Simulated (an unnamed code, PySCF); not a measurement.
Molecule: trimethylborane, C$_{3}$H$_{9}$B, charge 0, multiplicity 1. 
Structure (B3LYP-D3(BJ)/def2-TZVP (unnamed code) minimum search):
SMILES: CB(C)C
```xyz
13

B      0.0029    -0.0013     0.0041
C      1.5300    -0.2716    -0.2460
C     -0.5365     1.4733     0.0642
C     -0.9922    -1.2029     0.1837
H      1.7766     0.0686    -1.2611
H      1.8365    -1.3160    -0.1658
H      2.1589     0.3339     0.4147
H      0.2301     2.2497     0.0855
H     -1.2089     1.6186     0.9163
H     -1.1622     1.6469    -0.8214
H     -2.0504    -0.9423     0.1221
H     -0.7843    -2.0250    -0.5076
H     -0.8195    -1.6206     1.1860
```
Charge 0, spin multiplicity 1.


Quantity: enthalpy of formation at 298 K (from the atomisation energy, B3LYP-D3(BJ)/def2-TZVP harmonic zero-point and thermal terms from the unnamed code, and the atoms' enthalpies of formation in the G2/97 table, which holds older values for B and Si; no spin-orbit terms, and no core term in the frozen-core levels), in kcal/mol. Cores are frozen in the correlated levels unless marked. UHF or UKS for open shells. Spin-orbit coupling is left out. No relativistic terms. The coupled-cluster limit lacks core correlation, which all-electron functionals hold. Basis-set limits of correlation are two-point, X^-3; Hartree-Fock from the larger set. [CCSD(T)-MP2]/basis is that difference in the basis named.

Measured: -29.7 kcal/mol (CRC Handbook, as tabulated in the package chemicals); it holds spin-orbit and relativistic effects, which these rows lack, and core correlation, which the frozen-core levels lack. This is an older compilation, not checked against later work.

Q: Rank these levels by their absolute error against the measured value, smallest first: TPSSh/def2-TZVPD (PySCF); MP2/aug-cc-pVTZ (unnamed code); PBE0/6-31G* (unnamed code); HF/6-31G* (unnamed code); RI-MP2/CBS(aug-cc-pVTZ,aug-cc-pVQZ)+[CCSD(T)-MP2]/aug-cc-pVTZ (unnamed code).

A: TPSSh/def2-TZVPD (-30.1 kcal/mol, error -0.4), PBE0/6-31G* (-32.4 kcal/mol, error -2.7), RI-MP2/CBS(aug-cc-pVTZ,aug-cc-pVQZ)+[CCSD(T)-MP2]/aug-cc-pVTZ (-23.6 kcal/mol, error 6.1), MP2/aug-cc-pVTZ (-11.7 kcal/mol, error 18.0), HF/6-31G* (239.5 kcal/mol, error 269.2)
